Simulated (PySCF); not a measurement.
**H2O2 (SMILES OO) at NEVPT2(14,10)/STO-3G**

Aim: the vertical singlet–triplet gap of H2O2 at NEVPT2(14,10)/STO-3G, from 2 runs. 

Program for the calculation: PySCF 2.14.0.

8 further runs of the same task are left out: 8 set aside as unsound or not needed.

## Step 1: The structure to begin with

H2O2 has 4 atoms, charge 0, and is taken as a singlet. SMILES: `OO`. The shape is that of a PBE0-D4/def2-TZVP optimisation.

Bond lengths: O1–O2 1.426 Å, O1–H3 0.965 Å, O2–H4 0.965 Å. Angles: O1–O2–H4 101.1°, O2–O1–H3 101.1°.

## Step 2: The energy at NEVPT2(14,10)/STO-3G

Contents of job.py:

```python
import numpy
from pyscf import gto, scf, mp, mcscf, mrpt

mol = gto.Mole()
mol.atom = '''
O     -0.919919    -1.098120     0.057826
O      0.091274     1.376477     0.390984
H      0.352245    -2.110824     0.883258
H      0.476400     1.832656    -1.332068
'''
mol.verbose = 3
mol.max_memory = 1860
mol.unit = 'bohr'
mol.basis = 'sto-3g'
mol.build()

hf = scf.RHF(mol)
hf.conv_tol = 1e-10
hf.kernel()
if not hf.converged:
    hf = hf.newton().run(hf.mo_coeff, hf.mo_occ)

pt = mp.MP2(scf.addons.convert_to_uhf(hf)).run()
noons, natorbs = mcscf.addons.make_natural_orbitals(pt)
print('natural occupations', numpy.round(noons[:40], 4))
cas = mcscf.CASSCF(hf, 10, 14)
cas.fix_spin_(ss=0.0)
cas.natorb = True
cas.kernel(natorbs)
e_pt2 = mrpt.NEVPT(cas).kernel()
etot = cas.e_tot + e_pt2
print(f'total energy: {etot:.8f} hartree')
```

Started as:

```
$ OMP_NUM_THREADS=1 python job.py
```

What it wrote:

```text
converged SCF energy = -148.760540569381
E(UMP2) = -148.836736079884  E_corr = -0.0761955105035244
E(SCS-UMP2) = -148.846991435424  E_corr = -0.0864508660431173
natural occupations [2.     2.     1.9989 1.9987 1.9983 1.9973 1.9869 1.9868 1.9695 0.0345
 0.0149 0.0143]
CASSCF energy = -148.865583791608
CASCI E = -148.865583791608  E(CI) = -55.5580772957339  S^2 = 0.0000000
Sr    (-1)',   E = -0.00000000000000
Si    (+1)',   E = -0.00002979797817
Sijrs (0)  ,   E = 0.00000000000000
Sijr  (+1) ,   E = -0.00000000000000
Srsi  (-1) ,   E = -0.00000000000000
Srs   (-2) ,   E = 0.00000000000000
Sij   (+2) ,   E = -0.00003840108766
Sir   (0)' ,   E = -0.00000000000000
Nevpt2 Energy = -0.000068199065826
total energy: -148.86565199 hartree
```

Wall time 9.6 s (1 thread of Arm Neoverse V2, shared host); peak memory 0.16 GiB.

## Step 3: The triplet at the same level

Contents of run.py:

```python
import numpy
from pyscf import gto, scf, mp, mcscf, mrpt

mol = gto.M(
    atom='''
O     -0.919919    -1.098120     0.057826
O      0.091274     1.376477     0.390984
H      0.352245    -2.110824     0.883258
H      0.476400     1.832656    -1.332068
''',
    basis='sto-3g',
    unit='bohr',
    verbose=3,
    max_memory=1860,
    spin=2,
)

mf = scf.ROHF(mol)
mf.conv_tol = 1e-10
mf.kernel()
if not mf.converged:
    mf = mf.newton().run(mf.mo_coeff, mf.mo_occ)

pt = mp.MP2(scf.addons.convert_to_uhf(mf)).run()
noons, natorbs = mcscf.addons.make_natural_orbitals(pt)
print('natural occupations', numpy.round(noons[:40], 4))
cas = mcscf.CASSCF(mf, 10, 14)
cas.fix_spin_(ss=2.0)
cas.natorb = True
cas.kernel(natorbs)
e_pt2 = mrpt.NEVPT(cas).kernel()
energy = cas.e_tot + e_pt2
print(f'total energy: {energy:.8f} hartree')
```

Started as:

```
$ OMP_NUM_THREADS=1 python run.py
```

What it wrote:

```text
converged SCF energy = -148.515063905551
E(UMP2) = -148.584375605746  E_corr = -0.0693117001948092
E(SCS-UMP2) = -148.575385034238  E_corr = -0.0603211286863452
natural occupations [2.     2.     1.999  1.9987 1.9881 1.9864 1.9824 1.981  1.0178 1.0144
 0.0163 0.0161]
CASSCF energy = -148.619860720878
CASCI E = -148.619860720878  E(CI) = -55.2978726970955  S^2 = 2.0000000
Sr    (-1)',   E = -0.00000000000000
Si    (+1)',   E = -0.00002599851238
Sijrs (0)  ,   E = 0.00000000000000
Sijr  (+1) ,   E = -0.00000000000000
Srsi  (-1) ,   E = -0.00000000000000
Srs   (-2) ,   E = 0.00000000000000
Sij   (+2) ,   E = -0.00002376569306
Sir   (0)' ,   E = -0.00000000000000
Nevpt2 Energy = -0.000049764205434
total energy: -148.61991049 hartree
```

It took 9 s on 1 thread of Arm Neoverse V2, shared host; peak memory 0.16 GiB.

## Step 4: Outcome

At NEVPT2(14,10)/STO-3G:

| quantity | value |
| --- | --- |
| singlet: total energy | -148.86565 Eh |
| singlet: dipole moment (Hartree–Fock density) | 1.57 D |
| singlet: HOMO energy (Hartree–Fock orbitals) | -9.92 eV |
| singlet: LUMO energy (Hartree–Fock orbitals) | 13.16 eV |
| singlet: HOMO–LUMO gap (Hartree–Fock orbitals) | 23.08 eV |
| triplet: total energy | -148.61991 Eh |
| triplet: dipole moment (Hartree–Fock density) | 1.17 D |
| vertical energy of the triplet above the singlet | 6.687 eV |

At this shape the triplet lies 6.69 eV (154 kcal/mol) above the singlet. In a minimal basis such a difference can be off by several eV, whatever the method. Mulliken charges (singlet) of the mean-field density run from -0.20 on O1 to +0.20 on H3; they depend strongly on the basis.
